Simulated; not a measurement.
Band gap of fcc Pd at several levels of theory

No measured value is used here.

```json
[
 {"level (code)": "LDA", "value (eV)": "0.00", "cell (Å³/atom)": "14.72"},
 {"level (code)": "PBE", "value (eV)": "0.00", "cell (Å³/atom)": "14.72"},
 {"level (code)": "PBE-D4", "value (eV)": "0.00", "cell (Å³/atom)": "14.91"},
 {"level (code)": "PBEsol-D3(BJ)", "value (eV)": "0.00", "cell (Å³/atom)": "14.07"},
 {"level (code)": "r²SCAN", "value (eV)": "0.00", "cell (Å³/atom)": "14.72"},
 {"level (code)": "PBE0", "value (eV)": "0.00", "cell (Å³/atom)": "14.72"},
 {"level (code)": "Hartree–Fock", "value (eV)": "5.22", "cell (Å³/atom)": "29.01"}
]
```

Computed values are for a static lattice. Spin–orbit coupling is included only where a level's name says +SOC; with heavier elements it mostly lowers gaps and can invert bands. A gap of zero means that the bands touch or overlap; how far they overlap is not shown. The crystal itself was run without spin with LDA, PBE, PBE-D4, PBEsol-D3(BJ), r²SCAN, PBE0, Hartree–Fock; a magnetic state was not tried in these runs. PBE0: the run warned that the count of filled bands differs between k points. Hartree–Fock: the relaxed cell has about twice the measured volume, so the gap of 5.22 eV belongs to a strongly expanded lattice, not to palladium at its real density, and can't be set against the other rows as an effect of the level alone. Values are at the measured cell; PBE-D4 at the level's own relaxed cell; PBEsol-D3(BJ) at the level's own equilibrium cell; Hartree–Fock at the level's own relaxed cell. Cutoffs and k meshes differ between the levels. The program's density-functional and Hartree–Fock values are scalar-relativistic unless marked +SOC, with PAW data made under PBE.

The program is an electronic-structure code.
